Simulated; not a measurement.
Body-centred tetragonal In, relaxed (plane waves) with several density functionals (semilocal, but for the non-local correlation of rVV10). Each gives its own volume and its own elastic constant C11:

```tsv
level	V0 (Å³/atom)	elastic constant C11 (GPa)	ln V0	ln C11
r²SCAN+rVV10	25.665	60.08	3.2451	4.0957
r²SCAN	26.263	54.55	3.2682	3.9991
revPBE	28.387	43.83	3.3459	3.7803
RPBE	28.764	41.96	3.3591	3.7367
```

### Question
Fit a straight line to ln C11 against ln V0. What does it predict for PBE, whose volume is 27.467 Å³/atom?

### Answer
With x = ln V0 and y = ln C11: means 3.30457 and 3.90295; Σ(Δx Δy) = -0.02909, Σ(Δx²) = 0.009541, so the slope is -3.05. At x = 3.3130 the line gives y = 3.90295 + (-3.05) × (3.3130 − 3.30457) = 3.8772, or 48.29 GPa. The run with PBE gives 48.69 GPa, +0.8 % from the line. The rows used scatter about it by up to 1.5 %, while the largest value lies 43 % above the smallest.

The program's density-functional and Hartree–Fock values are scalar-relativistic unless marked +SOC, with PAW data made under PBE.

The program is a code for electronic structure.
